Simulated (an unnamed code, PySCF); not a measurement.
Species: C6H13, net charge 0, doublet state. It need not be the lowest isomer of its formula. SMILES: CC(C)[C](C)C
Structure (B3LYP-D3(BJ)/def2-TZVP (unnamed code) minimum search):
```
C
C 1 1.4910
H 2 1.0924 1 111.79
H 2 1.0935 3 108.30 1 123.32
H 2 1.1027 3 106.75 4 113.87
C 1 1.4914 2 117.58 3 167.36
H 6 1.0909 1 112.67 2 -160.22
H 6 1.0925 7 107.99 1 -123.09
H 6 1.1027 7 106.59 8 -113.86
C 1 1.5036 2 118.10 3 -34.43
H 10 1.0963 1 107.00 2 37.68
C 10 1.5315 11 107.49 1 -122.59
H 12 1.0914 10 111.26 11 65.29
H 12 1.0918 13 108.15 10 121.40
H 12 1.0919 13 108.02 14 115.90
C 10 1.5437 11 106.87 1 119.11
H 16 1.0911 10 111.34 11 -60.28
H 16 1.0925 17 108.05 10 121.69
H 16 1.0926 17 108.01 18 116.42
```
Charge 0, spin multiplicity 2.


Quantity: enthalpy of formation at 298 K (from the atomisation energy, B3LYP-D3(BJ)/def2-TZVP harmonic zero-point and thermal terms from PySCF, and the atoms' enthalpies of formation in the G2/97 table; no spin-orbit terms, and no core term in the frozen-core levels), in kcal/mol. Correlated levels leave the core frozen unless marked. Open shells are spin-unrestricted. Spin-orbit coupling is left out. No relativistic terms. The coupled-cluster limit lacks core correlation, which all-electron functionals hold. CBS(X,Y): correlation extrapolated as X^-3; Hartree-Fock from the larger set. The bracket is a focal-point correction in the basis named.

| level | program | enthalpy of formation at 298 K (kcal/mol) |
|---|---|---|
| HF/STO-3G | unnamed code | 76.0 |
| HF/cc-pVTZ | unnamed code | 426.2 |
| B3LYP-D4/def2-TZVPD | unnamed code + dftd4 | 1.4 |
| PBE0/def2-SVP | unnamed code | -21.2 |
| BHLYP-D3(BJ)/def2-TZVPD | unnamed code + dftd3 | 35.0 |
| BHLYP/def2-TZVPD | unnamed code | 47.3 |
| HSE06/def2-TZVPD | unnamed code | -4.5 |

### Question
What does RI-MP2/CBS(cc-pVTZ,cc-pVQZ)+[CCSD(T)-MP2]/cc-pVTZ (unnamed code) give?

### Answer
4.6 kcal/mol, so HSE06/def2-TZVPD differs from it by -9.1 kcal/mol.
